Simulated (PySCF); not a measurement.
# CH3F (fluoromethane): CCSDTQ/STO-3G

Aim: the energy change on altering one bond length of CH3F (fluoromethane) at CCSDTQ/STO-3G, from 2 runs. 

The calculation is run with PySCF 2.14.0.

8 further runs of the same task are left out: 8 set aside as unsound or not needed.

## Step 1: Starting point

The species is CH3F (5 atoms), meant as a singlet with charge 0. As SMILES, `CF`. The coordinates come from a PBE0-D4/def2-TZVP relaxation.

Bond lengths: C1–F2 1.376 Å, C1–H3 1.092 Å, C1–H4 1.092 Å, C1–H5 1.092 Å. Angles: F2–C1–H3 109.1°, F2–C1–H4 109.1°, F2–C1–H5 109.1°, H3–C1–H4 109.9°, H3–C1–H5 109.9°, H4–C1–H5 109.9°.

## Step 2: A single-point energy at CCSDTQ/STO-3G

Contents of run.py:

```python
from pyscf import gto, scf, cc

system = gto.M(
    atom=[
    ('C', (-0.050700, 0.032900, 0.007800)),
    ('F', (1.094100, -0.710500, -0.168600)),
    ('H', (-0.918700, -0.626900, -0.058000)),
    ('H', (-0.104800, 0.796000, -0.772000)),
    ('H', (-0.019800, 0.508500, 0.990700)),
],
    max_memory=1860,
    verbose=3,
    basis='sto-3g',
)

calc0 = scf.RHF(system)
calc0.conv_tol = 1e-10
calc0.kernel()
if not calc0.converged:
    calc0 = calc0.newton().run(calc0.mo_coeff, calc0.mo_occ)

mycc = cc.CCSDTQ(calc0, frozen=2)
mycc.kernel()
e_tot = mycc.e_tot
print('E(%s) = %.9f' % ('CCSDTQ', e_tot))
```

The run is started by

```console
OMP_NUM_THREADS=1 python run.py
```

Log:

```text
converged SCF energy = -137.168416395653
_make_eris_incore_RCCSDTQ
RCCSDTQ converged
E(RCCSDTQ) = -137.2627734106159   E_corr = -0.09435701496338367
E_corr(same-spin) = -0.0046874946085105
E_corr(oppo-spin) = -0.0896695203548732
E(CCSDTQ) = -137.262773411
```

Wall time 5.1 s (1 thread of Intel Xeon Platinum 8488C (Sapphire Rapids), shared host); peak memory 0.12 GiB.

## Step 3: The distorted shape at the same level

Contents of start.xyz:

```xyz
5
CH3F
C      0.383276     0.362782     0.040698
F      1.528076    -0.380618    -0.135702
H     -0.918700    -0.626900    -0.058000
H      0.329176     1.125882    -0.739102
H      0.414176     0.838382     1.023598
```

Contents of run.py:

```python
from pyscf import gto, cc

mol = gto.M(
    atom='start.xyz',
    spin=0,
    verbose=3,
    basis='sto-3g',
    max_memory=1860,
)

mf = mol.RHF()
mf.conv_tol = 1e-10
mf.kernel()
if not mf.converged:
    mf = mf.newton().run(mf.mo_coeff, mf.mo_occ)

mycc = cc.CCSDTQ(mf, frozen=2)
mycc.kernel()
e_tot = mycc.e_tot
print('Final energy', e_tot)
```

The run is started by

```console
OMP_NUM_THREADS=1 python run.py
```

Log:

```text
converged SCF energy = -137.051129902431
_make_eris_incore_RCCSDTQ
RCCSDTQ converged
E(RCCSDTQ) = -137.1828264354501   E_corr = -0.1316965330188769
E_corr(same-spin) = -0.00673960481379181
E_corr(oppo-spin) = -0.124956928205085
Final energy -137.18282643545007
```

Wall time 11 s (1 thread of Intel Xeon Platinum 8488C (Sapphire Rapids), shared host); peak memory 0.13 GiB.

## Step 4: Summary of results

Level: CCSDTQ/STO-3G, 2 core orbitals frozen.

| quantity | value |
| --- | --- |
| first shape: total energy | -137.26277 Eh |
| first shape: dipole moment (Hartree–Fock density) | 1.15 D |
| first shape: HOMO energy (Hartree–Fock orbitals) | -11.33 eV |
| first shape: LUMO energy (Hartree–Fock orbitals) | 16.28 eV |
| first shape: HOMO–LUMO gap (Hartree–Fock orbitals) | 27.60 eV |
| first shape: correlation energy (2 core orbitals frozen) | -94.4 mEh |
| first shape: T1 diagnostic | 0.006 |
| distorted shape: total energy | -137.18283 Eh |
| distorted shape: dipole moment (Hartree–Fock density) | 1.02 D |
| distorted shape: HOMO energy (Hartree–Fock orbitals) | -9.50 eV |
| distorted shape: LUMO energy (Hartree–Fock orbitals) | 8.57 eV |
| distorted shape: HOMO–LUMO gap (Hartree–Fock orbitals) | 18.08 eV |
| distorted shape: correlation energy (2 core orbitals frozen) | -131.7 mEh |
| distorted shape: T1 diagnostic | 0.008 |
| energy change with the C1–H3 bond stretched from 1.092 to 1.638 Å | 2.175 eV |

**Reading.** With the C1–H3 bond stretched from 1.092 to 1.638 Å the energy rises by 2.18 eV (210 kJ/mol). The first shape isn't relaxed at this level, so the change isn't measured from a minimum. The minimal basis adds a large error of its own. Mulliken charges (first shape) of the mean-field density run from -0.15 on F2 to +0.07 on H3; they depend strongly on the basis. Mulliken charges (distorted shape) of the mean-field density run from -0.14 on F2 to +0.06 on H4; they depend strongly on the basis.
